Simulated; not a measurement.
System: Si6H14, charge 0, multiplicity 1. SMILES: [SiH3][SiH2][SiH2][SiH2][SiH2][SiH3]
Coordinates optimised at B3LYP-D3(BJ)/def2-TZVP:
```
Si
H 1 1.4853
H 1 1.4855 2 108.40
Si 1 2.3442 2 110.52 3 120.34
H 4 1.4851 1 108.72 2 52.81
H 4 1.4855 5 108.21 1 121.10
Si 4 2.3437 5 109.08 6 119.94
H 7 1.4826 4 109.43 5 60.31
H 7 1.4831 8 108.75 4 122.15
H 7 1.4834 8 108.40 9 118.07
Si 1 2.3451 2 109.37 3 -121.03
H 11 1.4853 1 109.37 2 167.29
H 11 1.4855 12 108.40 8 -175.59
Si 11 2.3442 12 110.52 13 120.34
H 14 1.4851 11 108.72 12 52.81
H 14 1.4855 15 108.21 8 107.61
Si 14 2.3437 15 109.08 16 119.94
H 17 1.4826 14 109.43 15 60.31
H 17 1.4831 18 108.75 5 96.89
H 17 1.4834 18 108.40 19 118.07
```


Quantity: enthalpy of formation at 298 K (from the atomisation energy, B3LYP-D3(BJ)/def2-TZVP harmonic zero-point and thermal terms from the program, and the atoms' enthalpies of formation in the G2/97 table, which holds older values for B and Si; no spin-orbit terms, and no core term in the frozen-core levels), in kcal/mol. Correlated levels leave the core frozen unless marked. Open shells are spin-unrestricted. No spin-orbit coupling. No relativistic terms. The coupled-cluster limit lacks core correlation, which all-electron functionals hold. CBS(X,Y): correlation extrapolated as X^-3; Hartree-Fock from the larger set. [CCSD(T)-MP2]/basis is that difference in the basis named.

```
level                            program  enthalpy of formation at 298 K (kcal/mol)
------------------------  --------------  -----------------------------------------
BLYP/def2-TZVPD                  unnamed                                       97.0
r2SCAN-D3(BJ)/def2-TZVPD  unnamed + dftd3                                       41.2
```

Q: What does RI-MP2/CBS(aug-cc-pV(T+d)Z,aug-cc-pV(Q+d)Z)+[CCSD(T)-MP2]/aug-cc-pV(T+d)Z give?

A: 37.4 kcal/mol
